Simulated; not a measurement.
Program: an electronic-structure code.

The input (input.yaml):

```yaml
crystal:
  periodic: [false, false, false]
  atoms:
    - { symbol: Si, position_ang: [-0.180078, 0.19715, -0.050943] }
    - { symbol: O, position_ang: [-0.008887, -0.049535, 1.630467] }
    - { symbol: H, position_ang: [-0.84137, -0.139293, 2.129264] }
    - { symbol: H, position_ang: [1.21615, 0.332372, -0.565357] }
    - { symbol: H, position_ang: [-0.961178, 1.45923, -0.296594] }
    - { symbol: H, position_ang: [-0.892786, -0.952148, -0.707081] }
    - { symbol: Cl, position_ang: [1.688256, -2.599813, 1.612576] }
    - { symbol: H, position_ang: [1.013993, -1.478563, 1.822469] }
basis:
  gaussian: { orbitals: def2-SVP }
hamiltonian:
  xc: pbe
  dispersion: d4
neb:
  order_check: false
  images: 7
  f_tol: 0.05
  max_iterations: 8
  final_atoms:
    - { symbol: Si, position_ang: [-0.180078, 0.19715, -0.050943] }
    - { symbol: O, position_ang: [-0.008887, -0.049535, 1.630467] }
    - { symbol: H, position_ang: [-0.84137, -0.139293, 2.129264] }
    - { symbol: H, position_ang: [1.21615, 0.332372, -0.565357] }
    - { symbol: H, position_ang: [-0.961178, 1.45923, -0.296594] }
    - { symbol: H, position_ang: [-0.892786, -0.952148, -0.707081] }
    - { symbol: Cl, position_ang: [1.688256, -2.599813, 1.612576] }
    - { symbol: H, position_ang: [1.013993, -1.478563, 1.822469] }
  initial_path: idpp
```

Run as:

```bash
$ dft run input.yaml --threads 1 --pin off --max-ram 2048MiB --backend cpu --events-out ev --progress --plain --runs-dir out
```

Problem. Does this input run?

Solution. The program refused the input.

```
Error: invalid value for `neb.final_atoms`: is identical to crystal.atoms — the two endpoints must differ for a path to exist
```

Cost: the PBE-D4/def2-SVP path search behind this (8 atoms in its input) lasted 0.03 s of wall time on one thread of Arm Neoverse N1. The host was shared, so the time is rough. The program was a development build.
